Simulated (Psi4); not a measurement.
# [AlH4]− (SMILES [AlH4-]): N12-SX/DZP (Cartesian functions), part 2 of 2

Psi4 1.11. The steps go on from the part before.

## (3) The distorted shape at the same level

alh4.xyz

```xyz
5
AlH4
Al     0.087537     0.035064    -0.038074
H      1.447170    -0.477714     0.493911
H     -1.119959    -0.555181     0.958487
H     -0.176092    -0.468242    -1.519951
H     -0.082735     1.693662     0.091156
```

run.py

```python
import psi4

psi4.set_memory('1600 MB')
psi4.set_num_threads(1)
psi4.set_output_file('output.dat', False)

with open('alh4.xyz') as f:
    atoms = ''.join(f.readlines()[2:])
m = psi4.geometry('-1 1\n' + atoms + '')

psi4.set_options(dict(basis='DZP', scf_type='pk'))

result, w = psi4.energy("n12-sx", molecule=m, return_wfn=True)
psi4.oeprop(w, "ESP_AT_NUCLEI", "DIPOLE", "MAYER_INDICES", "MULLIKEN_CHARGES", "NO_OCCUPATIONS", title="N12-SX")
print(f'total energy {result:.8f} hartree = {result * 27.211386:.5f} eV')
```

Run with:

```
$ python run.py
```

output.dat:

```text
Psi4 1.11 release

   => Loading Basis Set <=

    Name: DZP
    Role: ORBITAL
    Keyword: BASIS

         ---------------------------------------------------------
                                   SCF
                              RKS Reference
                        1 Threads,   1525 MiB Core
         ---------------------------------------------------------

  ==> Geometry <==

    Molecular point group: c1
    Full point group: C1

    Geometry (in Angstrom), charge = -1, multiplicity = 1:

       Center              X                  Y                   Z               Mass
    ------------   -----------------  -----------------  -----------------  -----------------
         AL           0.009156492107    -0.001698587065    -0.005716194422    26.981538530000
         H            1.368789492107    -0.514476587065     0.526268805578     1.007825032230
         H           -1.198339507893    -0.591943587065     0.990844805578     1.007825032230
         H           -0.254472507893    -0.505004587065    -1.487593194422     1.007825032230
         H           -0.161115507893     1.656899412935     0.123513805578     1.007825032230

  Running in c1 symmetry.

  Rotational constants: A =      2.47685  B =      2.36739  C =      2.32542 [cm^-1]
  Rotational constants: A =  74254.05289  B =  70972.42973  C =  69714.32229 [MHz]
  Nuclear repulsion =   18.206899627789007

  Charge       = -1
  Multiplicity = 1
  Electrons    = 18
  Nalpha       = 9
  Nbeta        = 9

  ==> Algorithm <==

  SCF Algorithm Type is PK.
  DIIS enabled.
  MOM disabled.
  Fractional occupation disabled.
  Guess Type is SAD.
  Energy threshold   = 1.00e-06
  Density threshold  = 1.00e-06
  Integral threshold = 1.00e-12

  ==> Primary Basis <==

  Basis Set: DZP
    Blend: DZP
    Number of shells: 23
    Number of basis functions: 44
    Number of Cartesian functions: 44
    Spherical Harmonics?: false
    Max angular momentum: 2

  ==> DFT Potential <==

   => LibXC <=

    Version 7.1.2

   => Composite Functional: N12-SX <=

   N12-SX Hybrid nonseparable GGA Exchange-Correlation Functional

    Deriv               =              1
    GGA                 =           TRUE
    Meta                =          FALSE

    Exchange Hybrid     =           TRUE
    MP2 Hybrid          =          FALSE

   => Exchange Functionals <=

    1.0000   XC_HYB_GGA_X_N12_SX [omega = 0.1100]

   => Exact (HF) Exchange <=

    -0.2500            HF,LR [omega = 0.1100]
    0.2500               HF

   => Correlation Functionals <=

    1.0000   XC_GGA_C_N12_SX

   => LibXC Density Thresholds  <==

    XC_GGA_C_N12_SX:  1.00E-14
    XC_HYB_GGA_X_N12_SX:  1.00E-14

   => Molecular Quadrature <=

    Radial Scheme          =       TREUTLER
    Pruning Scheme         =           NONE
    Nuclear Scheme         =       TREUTLER

    Blocking Scheme        =         OCTREE
    BS radius alpha        =              1
    Pruning alpha          =              1
    Radial Points          =             75
    Spherical Points       =            302
    Total Points           =         109436
    Total Blocks           =            873
    Max Points             =            256
    Max Functions          =             44
    Weights Tolerance      =       1.00E-15

  ==> Integral Setup <==

  Using in-core PK algorithm.
   Calculation information:
      Number of atoms:                   5
      Number of AO shells:              23
      Number of primitives:             41
      Number of atomic orbitals:        44
      Number of basis functions:        44

      Integral cutoff                 1.00e-12
      Number of threads:                 1

  Performing in-core PK
  Using 1471635 doubles for integral storage.
  We computed 38226 shell quartets total.
  Whereas there are 38226 unique shell quartets.

  Computing range-separated integrals for PK
  We computed 38226 wK shell quartets total.
  Whereas there are 38226 wK unique shell quartets.

  ==> DiskJK: Disk-Based J/K Matrices <==

    J tasked:                  Yes
    K tasked:                  Yes
    wK tasked:                 Yes
    Omega:               1.100E-01
    Memory [MiB]:             1020
    Schwarz Cutoff:          1E-12

  Cached 100.0% of DFT collocation blocks in 0.121 [GiB].

  Minimum eigenvalue in the overlap matrix is 5.2004944010E-03.
  Reciprocal condition number of the overlap matrix is 1.0515779937E-03.
    Using symmetric orthogonalization.

  ==> Pre-Iterations <==

  SCF Guess: Superposition of Atomic Densities via on-the-fly atomic UHF (no occupation information).

   -------------------------
    Irrep   Nso     Nmo
   -------------------------
     A         44      44
   -------------------------
    Total      44      44
   -------------------------

  ==> Iterations <==

                        Total Energy        Delta E     RMS |[F,P]|

   @RKS iter SAD:  -244.22828475035641   -2.44228e+02   0.00000e+00
   @RKS iter   1:  -244.73137401152880   -5.03089e-01   8.54456e-03 DIIS/ADIIS
   @RKS iter   2:  -244.77857435850936   -4.72003e-02   6.02432e-03 DIIS/ADIIS
   @RKS iter   3:  -244.79738647445384   -1.88121e-02   4.97588e-04 DIIS/ADIIS
   @RKS iter   4:  -244.79750425972608   -1.17785e-04   4.22236e-05 DIIS
   @RKS iter   5:  -244.79750684830134   -2.58858e-06   6.75796e-06 DIIS
   @RKS iter   6:  -244.79750691607330   -6.77720e-08   4.20133e-07 DIIS
  Energy and wave function converged.

  ==> Post-Iterations <==

   Electrons on quadrature grid:
      Ntotal   =   18.0000005993 ; deviation = 5.993e-07

    Orbital Energies [Eh]
    ---------------------

    Doubly Occupied:

       1A    -55.916365     2A     -3.782380     3A     -2.391642
       4A     -2.391316     5A     -2.391166     6A     -0.183795
       7A     -0.061067     8A     -0.055563     9A     -0.041673

    Virtual:

      10A      0.261593    11A      0.276478    12A      0.278587
      13A      0.388601    14A      0.418874    15A      0.597593
      16A      0.599119    17A      0.599693    18A      0.692921
      19A      0.694034    20A      0.848938    21A      0.855347
      22A      0.856749    23A      1.284251    24A      1.312965
      25A      1.332962    26A      1.366157    27A      2.042076
      28A      2.049264    29A      2.056166    30A      2.073060
      31A      2.195274    32A      2.218718    33A      2.220829
      34A      2.278997    35A      2.293691    36A      2.480415
      37A      2.664099    38A      2.730768    39A      2.792276
      40A      5.108703    41A      5.148368    42A      5.150472
      43A      7.718700    44A    125.247099

    Final Occupation by Irrep:
              A
    DOCC [     9 ]
    NA   [     9 ]
    NB   [     9 ]

  @RKS Final Energy:  -244.79750691607330

   => Energetics <=

    Nuclear Repulsion Energy =             18.2068996277890065
    One-Electron Energy =                -380.2492040591529303
    Two-Electron Energy =                 132.9124136125054463
    DFT Exchange-Correlation Energy =     -15.6676160972148431
    Empirical Dispersion Energy =           0.0000000000000000
    VV10 Nonlocal Energy =                  0.0000000000000000
    Total Energy =                       -244.7975069160733028

Computation Completed

Properties will be evaluated at   0.000000,   0.000000,   0.000000 [a0]

Properties computed using the SCF density matrix

 Multipole Moments:

 ------------------------------------------------------------------------------------
     Multipole            Electronic (a.u.)      Nuclear  (a.u.)        Total (a.u.)
 ------------------------------------------------------------------------------------

 L = 1.  Multiply by 2.5417464519 to convert [e a0] to [Debye]
 Dipole X            :          0.4495341           -0.2383013            0.2112328
 Dipole Y            :         -0.0957085            0.0442064           -0.0515021
 Dipole Z            :         -0.2749289            0.1487662           -0.1261627
 Magnitude           :                                                    0.2513738

 ------------------------------------------------------------------------------------

	total time  =          1 seconds =       0.02 minutes

Properties will be evaluated at   0.000000,   0.000000,   0.000000 [a0]

Properties computed using the N12-SX density matrix

 Electrostatic potentials at the nuclear coordinates:
 ---------------------------------------------
   Center     Electrostatic Potential (a.u.)
 ---------------------------------------------
    1 AL           -44.790052861166
    2  H            -1.395962951980
    3  H            -1.400933181151
    4  H            -1.394996758558
    5  H            -1.394190743938
 ---------------------------------------------

 Multipole Moments:

 ------------------------------------------------------------------------------------
     Multipole            Electronic (a.u.)      Nuclear  (a.u.)        Total (a.u.)
 ------------------------------------------------------------------------------------

 L = 1.  Multiply by 2.5417464519 to convert [e a0] to [Debye]
 Dipole X            :          0.4495341           -0.2383013            0.2112328
 Dipole Y            :         -0.0957085            0.0442064           -0.0515021
 Dipole Z            :         -0.2749289            0.1487662           -0.1261627
 Magnitude           :                                                    0.2513738

 ------------------------------------------------------------------------------------
  Mulliken Charges: (a.u.)
   Center  Symbol    Alpha    Beta     Spin     Total
       1    AL     6.53487  6.53487  0.00000 -0.06975
       2     H     0.61328  0.61328  0.00000 -0.22657
       3     H     0.61829  0.61829  0.00000 -0.23657
       4     H     0.61509  0.61509  0.00000 -0.23017
       5     H     0.61847  0.61847  0.00000 -0.23694

   Total alpha =  9.00000, Total beta =  9.00000, Total charge = -1.00000

  Mayer Bond Indices:

  Irrep: 1 Size: 5 x 5

                 1                   2                   3                   4                   5

    1     0.00000000000000     0.91746899813247     0.91807645840681     0.91645106877924     0.91502167953715
    2     0.91746899813247     0.00000000000000     0.00560114622574     0.00694118320566     0.00712035919500
    3     0.91807645840681     0.00560114622574     0.00000000000000     0.00592319658431     0.00593724756993
    4     0.91645106877924     0.00694118320566     0.00592319658431     0.00000000000000     0.00739241775226
    5     0.91502167953715     0.00712035919500     0.00593724756993     0.00739241775226     0.00000000000000

  Atomic Valences:

 #  #
 Irrep: 1
      1:    3.667018204855676
      2:    0.937131686758870
      3:    0.935538048786786
      4:    0.936707866321469
      5:    0.935471704054353

  Natural Orbital Occupations:

  Total Occupations:
  HONO-2 :    7  A    2.000
  HONO-1 :    8  A    2.000
  HONO-0 :    9  A    2.000
  LUNO+0 :   10  A    0.000
  LUNO+1 :   11  A    0.000
  LUNO+2 :   12  A    0.000
  LUNO+3 :   13  A    0.000
```

Standard output:

```text
total energy -244.79750692 hartree = -6661.27945 eV
```

Wall time 2.2 s (1 thread of INTEL XEON PLATINUM 8581C at 2.30GHz (Emerald Rapids), shared host); peak memory 0.33 GiB.

Atomic charges (e):

| atom | Mulliken |
| --- | --- |
| Al1 | -0.070 |
| H2 | -0.227 |
| H3 | -0.237 |
| H4 | -0.230 |
| H5 | -0.237 |

## (4) What came out

The summary covers parts 1 to 2.

Level: N12-SX/DZP (Cartesian functions).

| quantity | value |
| --- | --- |
| first shape: total energy | -244.80089 Eh |
| first shape: HOMO energy | -1.44 eV |
| first shape: LUMO energy | 7.40 eV |
| first shape: HOMO–LUMO gap (to an unbound level, set by the basis) | 8.85 eV |
| distorted shape: total energy | -244.79751 Eh |
| distorted shape: HOMO energy | -1.13 eV |
| distorted shape: LUMO energy | 7.12 eV |
| distorted shape: HOMO–LUMO gap (to an unbound level, set by the basis) | 8.25 eV |
| energy change with the atoms displaced | 0.092 eV |

What this shows: With the atoms displaced the energy rises by 0.09 eV (8.9 kJ/mol). The first shape isn't relaxed at this level, so the change isn't measured from a minimum. Mulliken charges (first shape) run from -0.23 on H4 to -0.07 on Al1; they depend strongly on the basis. Mulliken charges (distorted shape) run from -0.24 on H5 to -0.07 on Al1; they depend strongly on the basis.
